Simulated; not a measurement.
Nudged elastic band run: H$_{7}$NSi

Input file:

```yaml
crystal:
  periodic: [false, false, false]
  atoms:
    - { symbol: Si, position_ang: [-0.322322, 0.601841, -0.013465] }
    - { symbol: "N", position_ang: [0.056544, -0.066013, 1.538892] }
    - { symbol: H, position_ang: [-0.684436, -0.467936, 2.09853] }
    - { symbol: H, position_ang: [0.727797, 0.406422, 2.130473] }
    - { symbol: H, position_ang: [0.955843, 0.889333, -0.70939] }
    - { symbol: H, position_ang: [-1.116654, 1.865222, -0.01208] }
    - { symbol: H, position_ang: [-1.108006, -0.407314, -0.765375] }
    - { symbol: H, position_ang: [1.746227, -2.974686, 2.059856] }
    - { symbol: H, position_ang: [1.394208, -2.34907, 1.852061] }
basis:
  gaussian: { orbitals: "6-31G*" }
hamiltonian:
  xc: cam_b3lyp
neb:
  order_check: false
  images: 9
  f_tol: 0.05
  max_iterations: 60
  final_atoms:
    - { symbol: Si, position_ang: [0.38822154, 0.09284923, -0.45266006] }
    - { symbol: "N", position_ang: [-0.04582927, -0.68297808, 2.39135299] }
    - { symbol: H, position_ang: [-0.99737863, -0.98777126, 2.58009401] }
    - { symbol: H, position_ang: [0.14723124, 0.09170755, 3.02096138] }
    - { symbol: H, position_ang: [0.61230939, 0.48125087, -1.87798127] }
    - { symbol: H, position_ang: [0.43732797, 1.34280945, 0.33960233] }
    - { symbol: H, position_ang: [-0.94198037, -0.55454941, -0.39366494] }
    - { symbol: H, position_ang: [1.48019635, -0.83968554, -0.0913974] }
    - { symbol: H, position_ang: [0.56910277, -1.4458338, 2.66319495] }
  initial_path:
    images:
      - { positions_ang: [[-0.322322, 0.601841, -0.013465], [0.056544, -0.066013, 1.538892], [-0.684436, -0.467936, 2.09853], [0.727797, 0.406422, 2.130473], [0.955843, 0.889333, -0.70939], [-1.116654, 1.865222, -0.01208], [-1.108006, -0.407314, -0.765375], [1.746227, -2.974686, 2.059856], [1.394208, -2.34907, 1.852061]] }
      - { positions_ang: [[-0.26551413, 0.50224817, -0.00127619], [0.05396253, -0.08431956, 1.67113687], [-0.70927061, -0.4758656, 2.2236868], [0.76941724, 0.33809618, 2.24986588], [1.02848037, 0.74926743, -0.66430345], [-1.04561224, 1.7585147, -0.06286673], [-1.03162424, -0.53251393, -0.72321426], [1.58122279, -2.64569808, 1.72715249], [1.26813929, -2.11193031, 1.7593206]] }
      - { positions_ang: [[-0.20870627, 0.40265535, 0.01091262], [0.05138105, -0.10262612, 1.80338174], [-0.73410523, -0.48379521, 2.34884361], [0.81103749, 0.26977035, 2.36925875], [1.10111775, 0.60920186, -0.61921691], [-0.97457047, 1.65180739, -0.11365345], [-0.95524247, -0.65771385, -0.68105353], [1.41621858, -2.31671016, 1.39444897], [1.14207057, -1.87479062, 1.6665802]] }
      - { positions_ang: [[-0.1518984, 0.30306252, 0.02310142], [0.04879958, -0.12093268, 1.93562661], [-0.75893984, -0.49172481, 2.47400041], [0.85265773, 0.20144453, 2.48865163], [1.17375512, 0.46913629, -0.57413036], [-0.90352871, 1.54510009, -0.16444018], [-0.87886071, -0.78291378, -0.63889279], [1.25121437, -1.98772224, 1.06174546], [1.01600186, -1.63765092, 1.57383979]] }
      - { positions_ang: [[-0.09509053, 0.20346969, 0.03529023], [0.04621811, -0.13923923, 2.06787149], [-0.78377446, -0.49965441, 2.59915722], [0.89427798, 0.1331187, 2.60804451], [1.24639249, 0.32907072, -0.52904381], [-0.83248695, 1.43839279, -0.21522691], [-0.80247895, -0.9081137, -0.59673206], [1.08621016, -1.65873433, 0.72904195], [0.88993315, -1.40051123, 1.48109939]] }
      - { positions_ang: [[-0.03828266, 0.10387687, 0.04747904], [0.04363663, -0.15754579, 2.20011636], [-0.80860907, -0.50758402, 2.72431402], [0.93589822, 0.06479288, 2.72743739], [1.31902987, 0.18900515, -0.48395727], [-0.76144519, 1.33168549, -0.26601364], [-0.72609719, -1.03331363, -0.55457132], [0.92120595, -1.32974641, 0.39633844], [0.76386444, -1.16337154, 1.38835899]] }
      - { positions_ang: [[0.04701818, 0.10167134, -0.05254878], [0.02574345, -0.26263225, 2.23836369], [-0.84636298, -0.60362146, 2.69547002], [0.77816482, 0.07017581, 2.78614219], [1.17768577, 0.24745429, -0.76276207], [-0.52169056, 1.33391028, -0.14489044], [-0.76927382, -0.93756079, -0.52239005], [1.03300403, -1.23173423, 0.29879127], [0.7249121, -1.21986399, 1.64332618]] }
      - { positions_ang: [[0.13231902, 0.09946581, -0.1525766], [0.00785027, -0.36771871, 2.27661101], [-0.88411689, -0.69965891, 2.66662602], [0.62043143, 0.07555875, 2.84484698], [1.03634168, 0.30590344, -1.04156687], [-0.28193593, 1.33613507, -0.02376725], [-0.81245046, -0.84180794, -0.49020877], [1.14480211, -1.13372206, 0.2012441], [0.68595977, -1.27635644, 1.89829337]] }
      - { positions_ang: [[0.21761986, 0.09726029, -0.25260442], [-0.01004291, -0.47280516, 2.31485834], [-0.92187081, -0.79569636, 2.63778202], [0.46269803, 0.08094168, 2.90355178], [0.89499758, 0.36435258, -1.32037167], [-0.0421813, 1.33835986, 0.09735594], [-0.85562709, -0.7460551, -0.45802749], [1.25660019, -1.03570988, 0.10369694], [0.64700743, -1.33284889, 2.15326056]] }
      - { positions_ang: [[0.3029207, 0.09505476, -0.35263224], [-0.02793609, -0.57789162, 2.35310567], [-0.95962472, -0.89173381, 2.60893802], [0.30496464, 0.08632461, 2.96225658], [0.75365349, 0.42280172, -1.59917647], [0.19757334, 1.34058466, 0.21847913], [-0.89880373, -0.65030226, -0.42584622], [1.36839827, -0.93769771, 0.00614977], [0.6080551, -1.38934135, 2.40822776]] }
      - { positions_ang: [[0.38822154, 0.09284923, -0.45266006], [-0.04582927, -0.68297808, 2.39135299], [-0.99737863, -0.98777126, 2.58009401], [0.14723124, 0.09170755, 3.02096138], [0.61230939, 0.48125087, -1.87798127], [0.43732797, 1.34280945, 0.33960233], [-0.94198037, -0.55454941, -0.39366494], [1.48019635, -0.83968554, -0.0913974], [0.56910277, -1.4458338, 2.66319495]] }
```

Command:

```bash
$ dft run input.yaml --threads 1 --pin off --max-ram 2048MiB --backend cpu --events-out ev --progress --plain --runs-dir out
```

Output, in part (warnings, iteration lines, the closing report on the highest movable image, with atoms numbered from 0):

```
NEB end point (image 0): max|allowed force component| = 5.734e-3 eV/Å (the criterion of neb.relax_end_points is 1.000e-2)
NEB end point (image 10): max|allowed force component| = 8.637e-3 eV/Å (the criterion of neb.relax_end_points is 1.000e-2)
NEB iter   1: max|band force component| = 7.806e0 eV/Å  barrier→ = 3.9886 eV  barrier← = 3.9329 eV  Δτ_max = 0.2000 Å  (239 SCF iters)
NEB iter   2: max|band force component| = 2.368e0 eV/Å  barrier→ = 2.5631 eV  barrier← = 2.5073 eV  Δτ_max = 0.1988 Å  (229 SCF iters)
NEB iter   3: max|band force component| = 8.099e0 eV/Å  barrier→ = 2.0667 eV  barrier← = 2.0110 eV  Δτ_max = 0.0996 Å  (222 SCF iters)
NEB iter   4: max|band force component| = 1.612e0 eV/Å  barrier→ = 1.8736 eV  barrier← = 1.8178 eV  Δτ_max = 0.1588 Å  (202 SCF iters)
NEB iter   5: max|band force component| = 7.429e-1 eV/Å  barrier→ = 1.7896 eV  barrier← = 1.7339 eV  Δτ_max = 0.0875 Å  (197 SCF iters)
NEB iter   6: max|band force component| = 1.668e0 eV/Å  barrier→ = 1.7828 eV  barrier← = 1.7270 eV  CI = image 5  Δτ_max = 0.2000 Å  (195 SCF iters)
NEB iter   7: max|band force component| = 1.390e0 eV/Å  barrier→ = 2.2606 eV  barrier← = 2.2048 eV  CI = image 5  Δτ_max = 0.1790 Å  (201 SCF iters)
NEB iter   8: max|band force component| = 2.189e0 eV/Å  barrier→ = 2.3652 eV  barrier← = 2.3095 eV  CI = image 5  Δτ_max = 0.0864 Å  (197 SCF iters)
NEB iter   9: max|band force component| = 5.125e-1 eV/Å  barrier→ = 2.2346 eV  barrier← = 2.1789 eV  CI = image 5  Δτ_max = 0.1804 Å  (196 SCF iters)
NEB iter  10: max|band force component| = 9.859e-1 eV/Å  barrier→ = 2.1969 eV  barrier← = 2.1411 eV  CI = image 5  Δτ_max = 0.0925 Å  (197 SCF iters)
NEB iter  11: max|band force component| = 2.602e-1 eV/Å  barrier→ = 2.1938 eV  barrier← = 2.1380 eV  CI = image 5  Δτ_max = 0.1813 Å  (200 SCF iters)
NEB iter  12: max|band force component| = 2.762e0 eV/Å  barrier→ = 2.2009 eV  barrier← = 2.1451 eV  CI = image 5  Δτ_max = 0.0879 Å  (198 SCF iters)
NEB iter  13: max|band force component| = 1.515e0 eV/Å  barrier→ = 2.1779 eV  barrier← = 2.1222 eV  CI = image 5  Δτ_max = 0.0877 Å  (192 SCF iters)
NEB iter  14: max|band force component| = 7.136e-1 eV/Å  barrier→ = 2.1763 eV  barrier← = 2.1206 eV  CI = image 5  Δτ_max = 0.0829 Å  (191 SCF iters)
NEB iter  15: max|band force component| = 9.412e-1 eV/Å  barrier→ = 2.1748 eV  barrier← = 2.1190 eV  CI = image 5  Δτ_max = 0.0423 Å  (185 SCF iters)
NEB iter  16: max|band force component| = 1.782e-1 eV/Å  barrier→ = 2.1735 eV  barrier← = 2.1178 eV  CI = image 5  Δτ_max = 0.0453 Å  (191 SCF iters)
NEB iter  17: max|band force component| = 1.596e-1 eV/Å  barrier→ = 2.1730 eV  barrier← = 2.1173 eV  CI = image 5  Δτ_max = 0.0837 Å  (182 SCF iters)
NEB iter  18: max|band force component| = 1.883e-1 eV/Å  barrier→ = 2.1728 eV  barrier← = 2.1171 eV  CI = image 5  Δτ_max = 0.0421 Å  (178 SCF iters)
NEB iter  19: max|band force component| = 1.037e-1 eV/Å  barrier→ = 2.1727 eV  barrier← = 2.1170 eV  CI = image 5  Δτ_max = 0.0424 Å  (180 SCF iters)
NEB iter  20: max|band force component| = 8.309e-2 eV/Å  barrier→ = 2.1728 eV  barrier← = 2.1171 eV  CI = image 5  Δτ_max = 0.0421 Å  (177 SCF iters)
NEB iter  21: max|band force component| = 1.023e-1 eV/Å  barrier→ = 2.1726 eV  barrier← = 2.1169 eV  CI = image 5  Δτ_max = 0.0210 Å  (174 SCF iters)
NEB iter  22: max|band force component| = 7.344e-2 eV/Å  barrier→ = 2.1726 eV  barrier← = 2.1169 eV  CI = image 5  Δτ_max = 0.0211 Å  (172 SCF iters)
NEB iter  23: max|band force component| = 5.218e-2 eV/Å  barrier→ = 2.1726 eV  barrier← = 2.1169 eV  CI = image 5  Δτ_max = 0.0212 Å  (167 SCF iters)
NEB iter  24: max|band force component| = 4.730e-2 eV/Å  barrier→ = 2.1726 eV  barrier← = 2.1169 eV  CI = image 5  Δτ_max = 0.0000 Å  (363 SCF iters)
Total energy: -9477.77712636 eV, -348.3018851257 hartree
Atom 0 at     0.053776    -0.025933     0.111961 Å, force    -0.000870     0.000140     0.000192 eV/Å
Atom 1 at     0.158477    -0.282599     1.983034 Å, force     0.000774     0.000743     0.001519 eV/Å
Atom 2 at    -0.727799    -0.442656     2.463020 Å, force    -0.000139     0.000044     0.000212 eV/Å
Atom 3 at     0.706483     0.406404     2.499207 Å, force    -0.000655     0.000916    -0.000377 eV/Å
Atom 4 at     1.304610     0.395715    -0.551310 Å, force     0.000383     0.000040     0.000002 eV/Å
Atom 5 at    -0.718624     1.269791     0.201252 Å, force     0.000088    -0.000123    -0.000229 eV/Å
Atom 6 at    -0.889219    -0.908828    -0.604623 Å, force    -0.000017     0.000164    -0.000638 eV/Å
Atom 7 at     1.019721    -1.666943     0.509228 Å, force    -0.000305     0.000565     0.000784 eV/Å
Atom 8 at     0.741774    -1.247152     1.567734 Å, force     0.000740    -0.002490    -0.001463 eV/Å
Dipole moment:    -0.181202     0.277805     0.642301 e Å
```

It converged. Neighbouring images differ by up to 1.6 eV, so the band resolves the path poorly. A vibrational analysis at the climbing image gives one clearly imaginary mode, 1510i cm⁻¹: a first-order saddle point. The orbitals stay closed-shell, which can raise the energy where a bond breaks towards radicals; this wasn't checked here.

Final band (atoms are numbered from 1 in the order of the input):

```tsv
image	path coordinate (Å)	energy (kJ/mol)	Si1–N2 (Å)	H8–H9 (Å)	Si1–H8 (Å)
0	0.00	0.0	1.73	0.75	4.62
1	0.74	0.3	1.73	0.75	4.27
2	1.49	1.4	1.73	0.75	3.81
3	2.23	7.2	1.73	0.75	3.15
4	2.98	56.3	1.76	0.77	2.47
5	3.72	209.6	1.89	1.17	1.95
6	4.73	98.7	2.32	1.91	1.53
7	5.74	36.4	2.86	2.30	1.48
8	6.74	8.4	3.02	2.73	1.48
9	7.75	5.4	2.94	3.20	1.48
10	8.77	5.4	2.98	2.96	1.48
```

Run time: 5.8 min on 1 thread of Arm Neoverse V1, on a shared host, peak memory 0.1 GiB.
